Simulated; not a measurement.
Two isomers of C2H4O2S: A = `O=S1(=O)CC1`, B = `SC1OCO1`.

Program: an electronic-structure code. Geometries: PBE0-D4/def2-TZVP. ΔE: electronic, gas phase. CBS: MP2 limit from def2 TZ/QZ plus the TZ coupled-cluster correction, frozen cores. This one scheme is used for every species. Functionals use def2-TZVPP. B3LYP here is the variant with VWN-RPA as its local correlation; programs differ in this. Each species was taken in one conformer, which may not be the lowest.

(1) Which is lower in electronic energy at CCSD(T)/CBS, and by how much? (Best estimate.)

(2) Give E(B) − E(A) in kcal/mol with B3LYP-D4, ωB97M-V, B2PLYP, CCSD/def2-TZVPP, CCSD(T)/def2-SVP, MP2/def2-TZVPP, PBE0-D4. (Best estimate.)

(3) Does the order hold for the free energy at 298.15 K (harmonic terms from PBE0-D4)? (An estimate is asked.)

Largest T1 diagnostic: 0.016.

Answers

(1) The calculation gave: B, by 7.9 kcal/mol.

(2) The calculation gave: B3LYP-D4 -10.2, ωB97M-V -11.7, B2PLYP -8.4, CCSD/def2-TZVPP -15.4, CCSD(T)/def2-SVP -53.0, MP2/def2-TZVPP -4.7, PBE0-D4 -7.2. None reverses the order clearly.

(3) The calculation gave: Yes: G(B) − G(A) = -10.0 kcal/mol, for one conformer each.

From PBE to PBE0 (25 % exact exchange), in def2-TZVPP and without D4, E(B) − E(A) moves by −2.8 kcal/mol. At CCSD(T), def2-SVP lies −45.1 kcal/mol from the extrapolated value and def2-TZVPP −5.1 kcal/mol.

Wall-clock times of runs on species here (9 atoms): PBE0-D4/def2-TZVPP single point (2 runs), 2.9 to 4.1 s each on 2 threads; PBE0-D4/def2-TZVP vibrational analysis (2 runs), 52 s to 2.9 min each on 2 threads, plus one NVIDIA H100 GPU for one of the runs. They ran on AMD EPYC 7R13 or Arm Neoverse V2. The hosts and some GPUs were shared with other jobs. The program was a development build.
